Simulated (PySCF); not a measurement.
Shieldings and the share of exact exchange

Molecule: `CC(C)C=O`, C$_{4}$H$_{8}$O.

Structure with atom numbers: `[CH3:1][CH:2]([CH3:3])[CH:4]=[O:5]` (H(Xn): hydrogen on atom n).

GIAO shieldings (ppm, equivalent atoms averaged) in PySCF 2.14.0 with density-fitted response routines on the PBE0-D3(BJ)/def2-SVP geometry, basis pcSseg-2, gas phase, non-relativistic:

```tsv
functional	exact exchange (%)	σ(C4)	σ(C2)
BLYP	0	-37.9	123.4
BP86	0	-33.1	128.8
PBE	0	-33.8	128.9
B3LYP	20	-34.8	130.1
PBE0	25	-29.7	136.6
BHandHLYP	50	-29.3	138.4
HF	100	-17.0	151.1
```

(1) Fit each shielding as a line in the percentage of exact exchange.

(2) What does the line predict for mPW1PW91 (25 %), and what does the run give?

Answers

(1) σ(C4) = -35.6 + 0.17 x (rms 2.1 ppm); σ(C2) = 127.2 + 0.24 x (rms 2.3 ppm). The functionals also differ in their semilocal parts, which the line can't hold; Hartree–Fock has no correlation at all.

(2) σ(C4): -31.4 predicted, -30.2 computed; σ(C2): 133.2 predicted, 136.0 computed ppm.

Cost: 8 timed runs behind this (inputs of 13 atoms) took 17 to 73 s of wall time each (median 38 s), on one thread of Intel Xeon Platinum 8488C (where recorded). Some hosts were shared, so the times are rough.
